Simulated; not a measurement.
**One arrangement of a pair**

The pair of Cl₂ (SMILES ClCl, atoms 1–2) and CH₃F (SMILES CF, atoms 3–7), both closed shells, in one local arrangement (a lower one may exist), relaxed at PBE0-D4/def2-TZVP:

Cl1  (-0.279, 0.094, -4.055)
Cl2  (-0.146, -0.502, -2.165)
C3  (0.087, 0.138, 1.276)
F4  (0.046, -1.057, 0.585)
H5  (0.962, 0.704, 0.952)
H6  (0.153, -0.079, 2.344)
H7  (-0.823, 0.701, 1.063)
(Å)

Basis: def2-TZVPPD, with def2-QZVPPD for the basis limit; cores frozen in the correlated methods. B3LYP uses VWN-RPA correlation. Extrapolation: Hartree–Fock as exp(−7.88 √X), correlation as X^−2.97. Interaction energies count from these two fragments, frozen as in the pair, with the counterpoise correction; negative means bound.

Problem. What is the interaction energy by CCSD(T) at an estimated basis limit (MP2 extrapolated from triple and quadruple zeta, plus CCSD(T) − MP2 in triple zeta)? (Judge from chemistry; the value comes from the calculation.)

Solution. The calculation gives: -2.01 kcal/mol. Hartree–Fock alone gives -0.19 kcal/mol at the basis limit. It counts from the two fragments frozen as in the pair.

The same quantity by other methods in triple zeta, and each one's difference from that estimate:
```
   method  E_int (kcal/mol)  difference
   PBE-D4             -2.34       -0.32
revPBE-D4             -1.83        0.19
  BLYP-D4             -2.09       -0.08
r2SCAN-D4             -2.50       -0.49
   B97M-V             -2.34       -0.32
  PBE0-D4             -2.02       -0.01
 B3LYP-D4             -2.08       -0.07
 HSE06-D4             -2.03       -0.01
  wB97X-V             -2.00        0.01
  wB97M-V             -2.02       -0.01
   B2PLYP             -1.43        0.59
       HF             -0.23        1.78
      MP2             -1.91        0.11
     CCSD             -1.44        0.57
  CCSD(T)             -1.71        0.31
```
Differences are method less estimate.

Problem. Which atoms make the shortest contact between the fragments?

Solution. Cl2 and F4, 2.81 Å apart.

Basis-set superposition shift (counterpoise-corrected less uncorrected): CCSD(T) 0.73; MP2 0.70; HF 0.18; PBE0-D4 0.17; wB97M-V 0.13 kcal/mol.

T1 diagnostic: at most 0.011.

For scale, one of the runs: CCSD(T)/def2-TZVPPD, 230 basis functions, launched by `dft run in.yaml --threads 4 --pin off --events-out ev --progress --plain --max-ram 9574MiB`. The run took 23 s on 4 CPU threads of an AMD EPYC 9R45 (shared host), with 3.8 GiB of host memory at its peak.
